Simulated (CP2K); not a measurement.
# C2H6N2O (SMILES [H]/N=C\OCN): GFN0-xTB, part 2 of 2

CP2K 2026.2. Earlier steps stand in the parts before.

## (3) The distorted shape, same level

job.inp reads:

```
&GLOBAL
  PROJECT_NAME job
  RUN_TYPE ENERGY
  PRINT_LEVEL MEDIUM
&END GLOBAL

&FORCE_EVAL
  METHOD QUICKSTEP
  &DFT
    &QS
      METHOD XTB
      EPS_DEFAULT 1.0E-10
      &XTB
        GFN_TYPE 0
        CHECK_ATOMIC_CHARGES F
      &END XTB
    &END QS
    &POISSON
      PERIODIC NONE
      POISSON_SOLVER ANALYTIC
    &END POISSON
    ! self-consistent field
    &SCF
      SCF_GUESS ATOMIC
      EPS_SCF 1.0E-07
      MAX_SCF 150
      ADDED_MOS 4
      &DIAGONALIZATION
        ALGORITHM STANDARD
      &END DIAGONALIZATION
      &MIXING
        METHOD DIRECT_P_MIXING
        ALPHA 0.4
      &END MIXING
    &END SCF
    ! extra output
    &PRINT
      &MOMENTS
        PERIODIC F
        REFERENCE COM
        MAX_MOMENT 1
      &END MOMENTS
      &MO ON
        ENERGIES T
        OCCUPATION_NUMBERS T
        NDIGITS 6
        &EACH
          QS_SCF 0
        &END EACH
        ADD_LAST NUMERIC
      &END MO
      &HIRSHFELD OFF
      &END HIRSHFELD
    &END PRINT
  &END DFT
  ! atoms, cell and kinds
  &SUBSYS
    ! box in angstrom
    &CELL
      ABC 10.7 12.7 10.5
      PERIODIC NONE
    &END CELL
    &COORD
      N      4.749444     8.718438     5.603254
      C      5.692423     8.156521     5.934951
      O      6.112530     6.796858     5.709575
      C      5.258393     5.867196     4.990197
      N      5.741620     4.643825     5.074145
      H      4.014870     8.210320     5.128509
      H      6.433322     8.630097     6.516219
      H      5.104498     6.363549     3.983781
      H      4.171053     5.994993     5.478699
      H      6.685129     4.691488     4.831680
      H      5.272110     3.981562     4.582114
    &END COORD
  &END SUBSYS
&END FORCE_EVAL
```

Launch:

```console
$ OMP_NUM_THREADS=1 cp2k.psmp -i job.inp > job.out 2>&1
```

The log of the run:

```text
CP2K| version string:                                       CP2K version 2026.2
 CP2K| Input file name                                                   job.inp

 GLOBAL| Basis set file name                                           BASIS_SET
 GLOBAL| Potential file name                                           POTENTIAL
 GLOBAL| Coordinate file name                                      __STD_INPUT__
 GLOBAL| Method name                                                        CP2K
 GLOBAL| Project name                                                        job
 GLOBAL| Run type                                                         ENERGY
 GLOBAL| FFT library                                                       FFTW3
 GLOBAL| Diagonalization library                                       ScaLAPACK
 GLOBAL| Global print level                                               MEDIUM
 GLOBAL| Total number of message passing processes                             1
 GLOBAL| Number of threads for this process                                    1
 GLOBAL| CPU model name                                                  UNKNOWN

 CELL| Volume [angstrom^3]:                                          1426.845000
 CELL| Vector a [angstrom]:      10.700     0.000     0.000   |a| =    10.700000
 CELL| Vector b [angstrom]:       0.000    12.700     0.000   |b| =    12.700000
 CELL| Vector c [angstrom]:       0.000     0.000    10.500   |c| =    10.500000
 CELL| Angle (b,c), alpha [degree]:                                    90.000000
 CELL| Angle (a,c), beta  [degree]:                                    90.000000
 CELL| Angle (a,b), gamma [degree]:                                    90.000000
 CELL| Numerically orthorhombic:                                             YES
 CELL| Periodicity                                                          NONE

 GENERATE|  Preliminary Number of Bonds generated:                             0
 GENERATE|  Achieved consistency in connectivity generation.

 xTB| Parameter file                                             xTB0_parameters
 xTB| Basis expansion STO-NG                                                   6
 xTB| Basis expansion STO-NG for Hydrogen                                      4
 xTB| Repulsive pair potential accuracy                               0.1000E-09
 xTB| Repulsive enhancement factor                                     -0.090000
 xTB| Halogen interaction potential                                            T
 xTB| Halogen interaction potential cutoff radius                         20.000
 xTB| Nonbonded interactions                                                   F
 xTB| vdW potential type:                                                  DFTD4
 xTB| D4 Dispersion: Parameter                                         dftd3.dat
 xTB| Huckel constants ks kp kd                        2.000     2.487     2.270
 xTB| Huckel constants ksp k2sh                                  2.243     1.124
 xTB| Mataga-Nishimoto exponent                                            2.000
 xTB| Repulsion potential exponent                                         1.500
 xTB| Coordination number scaling kcn(s) kcn(p) kc     0.006    -0.003    -0.005
 xTB| Electronegativity scaling                                            0.000
 xTB| Halogen potential scaling kxr kx2                          1.300     0.440
 xTB| SCC mixer:                                                       NONE
 xTB| tblite accuracy:                                                 1.000E+00
 xTB| tblite SCC mixer damping:                                            0.400
 xTB| tblite SCC mixer iterations:                                           250
 xTB| tblite SCC mixer memory:                                               250
 xTB| tblite SCC mixer solver:                                         GVD
 xTB| tblite SCC mixer omega0:                                         1.000E-02
 xTB| tblite SCC mixer min weight:                                     1.000E+00
 xTB| tblite SCC mixer max weight:                                     1.000E+05
 xTB| tblite SCC mixer weight factor:                                  1.000E-02

 vdW POTENTIAL|                                                   Pair Potential
 vdW POTENTIAL|          DFT-D4(Version 4.0)
 vdW POTENTIAL|          see
 vdW POTENTIAL|          E. Caldeweyher et al, PCCP 22: 8499 (2020)
 vdW POTENTIAL|          E. Caldeweyher et al, JCP 150: 154122 (2019)
 vdW POTENTIAL|          E. Caldeweyher et al, JCP 147: 034112 (2017)

 ATOMIC KIND INFORMATION

  1. Atomic kind: N                                     Number of atoms:       2

     Orbital Basis Set                                           Nitrogen_STO-6G

       Number of orbital shell sets:                                           2
       Number of orbital shells:                                               2
       Number of primitive Cartesian functions:                               12
       Number of Cartesian basis functions:                                    4
       Number of spherical basis functions:                                    4
       Norm type:                                                              2

     AE Potential information for                                       Nitrogen
       Gaussian exponent of the core charge distribution:               3.555556
       Electronic configuration (s p d ...):                       2   3   0   0

  2. Atomic kind: C                                     Number of atoms:       2

     Orbital Basis Set                                             Carbon_STO-6G

       Number of orbital shell sets:                                           2
       Number of orbital shells:                                               2
       Number of primitive Cartesian functions:                               12
       Number of Cartesian basis functions:                                    4
       Number of spherical basis functions:                                    4
       Norm type:                                                              2

     AE Potential information for                                         Carbon
       Gaussian exponent of the core charge distribution:               3.373250
       Electronic configuration (s p d ...):                       2   2   0   0

  3. Atomic kind: O                                     Number of atoms:       1

     Orbital Basis Set                                             Oxygen_STO-6G

       Number of orbital shell sets:                                           2
       Number of orbital shells:                                               2
       Number of primitive Cartesian functions:                               12
       Number of Cartesian basis functions:                                    4
       Number of spherical basis functions:                                    4
       Norm type:                                                              2

     AE Potential information for                                         Oxygen
       Gaussian exponent of the core charge distribution:               3.753049
       Electronic configuration (s p d ...):                       2   4   0   0

  4. Atomic kind: H                                     Number of atoms:       6

     Orbital Basis Set                                           Hydrogen_STO-4G

       Number of orbital shell sets:                                           2
       Number of orbital shells:                                               2
       Number of primitive Cartesian functions:                               16
       Number of Cartesian basis functions:                                    2
       Number of spherical basis functions:                                    2
       Norm type:                                                              2

     AE Potential information for                                       Hydrogen
       Gaussian exponent of the core charge distribution:              12.500000
       Electronic configuration (s p d ...):                       1   0   0   0

 MOLECULE KIND INFORMATION

 All atoms are their own molecule, skipping detailed information

 TOTAL NUMBERS AND MAXIMUM NUMBERS

  Total number of            - Atomic kinds:                                   4
                             - Atoms:                                         11
                             - Shell sets:                                    22
                             - Shells:                                        22
                             - Primitive Cartesian functions:                156
                             - Cartesian basis functions:                     32
                             - Spherical basis functions:                     32

  Maximum angular momentum of the orbital basis functions:                     1

 MODULE QUICKSTEP: ATOMIC COORDINATES IN ANGSTROM

   Atom Kind Element         X             Y             Z       Z(eff)     Mass
      1    1 N     7      4.749444      8.718438      5.603254   5.0000  14.0067
      2    2 C     6      5.692423      8.156521      5.934951   4.0000  12.0107
      3    3 O     8      6.112530      6.796858      5.709575   6.0000  15.9994
      4    2 C     6      5.258393      5.867196      4.990197   4.0000  12.0107
      5    1 N     7      5.741620      4.643825      5.074145   5.0000  14.0067
      6    4 H     1      4.014870      8.210320      5.128509   1.0000   1.0079
      7    4 H     1      6.433322      8.630097      6.516219   1.0000   1.0079
      8    4 H     1      5.104498      6.363549      3.983781   1.0000   1.0079
      9    4 H     1      4.171053      5.994993      5.478699   1.0000   1.0079
     10    4 H     1      6.685129      4.691488      4.831680   1.0000   1.0079
     11    4 H     1      5.272110      3.981562      4.582114   1.0000   1.0079

                        added MOs                                         4    0
                        --------------------------------------------------------
                        No outer SCF

 PW_GRID| Information for grid number                                          1
 PW_GRID| Cutoff [a.u.]                                                      1.0
 PW_GRID| spherical cutoff:                                                   NO
 PW_GRID|   Bounds   1             -4       4                Points:           9
 PW_GRID|   Bounds   2             -6       5                Points:          12
 PW_GRID|   Bounds   3             -4       4                Points:           9
 PW_GRID| Volume element (a.u.^3)   9.906         Volume (a.u.^3)      9628.8275
 PW_GRID| Grid span                                                    FULLSPACE

 POISSON| Solver                                                        ANALYTIC
 POISSON| Periodicity                                                       NONE

 EEQ| Molecular solver time[s]                                             0.000

 Extrapolation method: initial_guess

 Number of electrons:                                                         30
 Number of occupied orbitals:                                                 15
 Number of molecular orbitals:                                                19

 Number of orbital functions:                                                 32
 Number of independent orbital functions:                                     32

 MO| EIGENVALUES AND OCCUPATION NUMBERS
 MO|
 MO|  Index      Eigenvalue [a.u.]        Eigenvalue [eV]             Occupation
 MO|      1              -0.712774             -19.395560               2.000000
 MO|      2              -0.704315             -19.165378               2.000000
 MO|      3              -0.674961             -18.366617               2.000000
 MO|      4              -0.625482             -17.020237               2.000000
 MO|      5              -0.602826             -16.403717               2.000000
 MO|      6              -0.589105             -16.030371               2.000000
 MO|      7              -0.565356             -15.384116               2.000000
 MO|      8              -0.546385             -14.867880               2.000000
 MO|      9              -0.536409             -14.596427               2.000000
 MO|     10              -0.529952             -14.420723               2.000000
 MO|     11              -0.509529             -13.864995               2.000000
 MO|     12              -0.469462             -12.774720               2.000000
 MO|     13              -0.436748             -11.884510               2.000000
 MO|     14              -0.434388             -11.820312               2.000000
 MO|     15              -0.410815             -11.178840               2.000000
 MO|     16              -0.225615              -6.139286               0.000000
 MO|     17              -0.165629              -4.506996               0.000000
 MO|     18              -0.147679              -4.018559               0.000000
 MO|     19              -0.129894              -3.534601               0.000000
 MO| Sum:                                                              30.000000
 MO| E(Fermi):           -0.410815 a.u.        -11.178840 eV
 MO| Band gap:            0.185200 a.u.          5.039554 eV

 Diagonalization                       Time:      0.00            -16.6342264804
  Core Hamiltonian energy:                                    -16.69701209243193
  Repulsive potential energy:                                   0.22005223298538
  SRB Correction energy:                                       -0.04072458396644
  Charge equilibration energy:                                 -0.15459572482276
  Dispersion energy:                                           -0.00267089617529

  Total energy:                                               -16.63422648044459

 MULLIKEN POPULATION ANALYSIS

  # Atom   Element   Kind        Atomic population                    Net charge
       1     N          1                 5.498347                     -0.498347
       5     N          1                 5.367717                     -0.367717
       2     C          2                 3.485296                      0.514704
       4     C          2                 3.550911                      0.449089
       3     O          3                 6.304242                     -0.304242
       6     H          4                 0.863666                      0.136334
       7     H          4                 1.035391                     -0.035391
       8     H          4                 1.085319                     -0.085319
       9     H          4                 1.095690                     -0.095690
      10     H          4                 0.862267                      0.137733
      11     H          4                 0.851154                      0.148846
 # Total charge                          30.000000                     -0.000000

 TB_DIPOLE| Dipole type                                             non-periodic
 TB_DIPOLE| Ref. Point [Bohr]      10.41266023      12.81844878      10.27709257
 TB_DIPOLE| Moment [a.u.]           0.27228436      -0.66345477      -0.27889471
 TB_DIPOLE| Moment [Debye]          0.69207775      -1.68633367      -0.70887957
 TB_DIPOLE| Derivative [a.u.]       0.00000000       0.00000000       0.00000000

 MO| EIGENVALUES AND OCCUPATION NUMBERS
 MO|
 MO|  Index      Eigenvalue [a.u.]        Eigenvalue [eV]             Occupation
 MO|      1              -0.712774             -19.395560               2.000000
 MO|      2              -0.704315             -19.165378               2.000000
 MO|      3              -0.674961             -18.366617               2.000000
 MO|      4              -0.625482             -17.020237               2.000000
 MO|      5              -0.602826             -16.403717               2.000000
 MO|      6              -0.589105             -16.030371               2.000000
 MO|      7              -0.565356             -15.384116               2.000000
 MO|      8              -0.546385             -14.867880               2.000000
 MO|      9              -0.536409             -14.596427               2.000000
 MO|     10              -0.529952             -14.420723               2.000000
 MO|     11              -0.509529             -13.864995               2.000000
 MO|     12              -0.469462             -12.774720               2.000000
 MO|     13              -0.436748             -11.884510               2.000000
 MO|     14              -0.434388             -11.820312               2.000000
 MO|     15              -0.410815             -11.178840               2.000000
 MO|     16              -0.225615              -6.139286               0.000000
 MO|     17              -0.165629              -4.506996               0.000000
 MO|     18              -0.147679              -4.018559               0.000000
 MO|     19              -0.129894              -3.534601               0.000000
 MO| Sum:                                                              30.000000
 MO| E(Fermi):           -0.410815 a.u.        -11.178840 eV
 MO| Band gap:            0.185200 a.u.          5.039554 eV

 ENERGY| Total FORCE_EVAL ( QS ) energy [hartree]            -16.634226480444593

 MEMORY| Estimated peak process memory [MiB]                                 140

 -------------------------------------------------------------------------------
 ----                             MULTIGRID INFO                            ----
 -------------------------------------------------------------------------------
 total grid count     :          2756              cutoff [a.u.]            1.00

 -------------------------------------------------------------------------------
 -                                                                             -
 -                                T I M I N G                                  -
 -                                                                             -
 -------------------------------------------------------------------------------
 SUBROUTINE                       CALLS  ASD         SELF TIME        TOTAL TIME
                                MAXIMUM       AVERAGE  MAXIMUM  AVERAGE  MAXIMUM
 CP2K                                 1  1.0    0.002    0.002    0.012    0.012
 qs_init_subsys                       1  2.0    0.001    0.001    0.005    0.005
 qs_energies                          1  2.0    0.000    0.000    0.004    0.004
 parser_read_line                   505  3.0    0.000    0.000    0.002    0.002
 parser_read_line_low                 4  4.0    0.002    0.002    0.002    0.002
 qs_energies_init_hamiltonians        1  3.0    0.000    0.000    0.001    0.001
 init_scf_run                         1  3.0    0.000    0.000    0.001    0.001
 build_gfn0_xtb_matrices              1  4.0    0.001    0.001    0.001    0.001
 scf_env_initial_rho_setup            1  4.0    0.000    0.000    0.001    0.001
 calculate_dm_sparse                  2  5.5    0.000    0.000    0.001    0.001
 cp_dbcsr_plus_fm_fm_t                2  6.5    0.000    0.000    0.001    0.001
 calculate_first_density_matrix       1  5.0    0.000    0.000    0.001    0.001
 scf_c_write_parameters               1  3.0    0.001    0.001    0.001    0.001
 qs_env_setup                         1  3.0    0.000    0.000    0.001    0.001
 do_nonscf                            1  3.0    0.000    0.000    0.001    0.001
 -------------------------------------------------------------------------------

 -------------------------------------------------------------------------------
```

Wall time 0.18 s (1 thread of Arm Neoverse V2, shared host).

## (4) Summary of results

What follows sums up all 2 parts.

Level: GFN0-xTB.

```
                                                  quantity         value
                                 first shape: total energy  -16.68987 Eh
    first shape: dipole moment (from atomic charges alone)        3.80 D
                                  first shape: HOMO energy     -11.35 eV
                                  first shape: LUMO energy      -6.73 eV
                                first shape: HOMO–LUMO gap       4.62 eV
                            first shape: dispersion energy  -6.91 kJ/mol
                             distorted shape: total energy  -16.63423 Eh
distorted shape: dipole moment (from atomic charges alone)        1.96 D
                              distorted shape: HOMO energy     -11.18 eV
                              distorted shape: LUMO energy      -6.14 eV
                            distorted shape: HOMO–LUMO gap       5.04 eV
                        distorted shape: dispersion energy  -7.01 kJ/mol
                    energy change with the atoms displaced      1.514 eV
```

With the atoms displaced the energy rises by 1.51 eV (35 kcal/mol). The first shape isn't relaxed at this level, so the change isn't measured from a minimum. The dipole (first shape) comes from point charges on the atoms alone, without atomic dipoles, so it is partial. The dipole (distorted shape) comes from point charges on the atoms alone, without atomic dipoles, so it is partial.
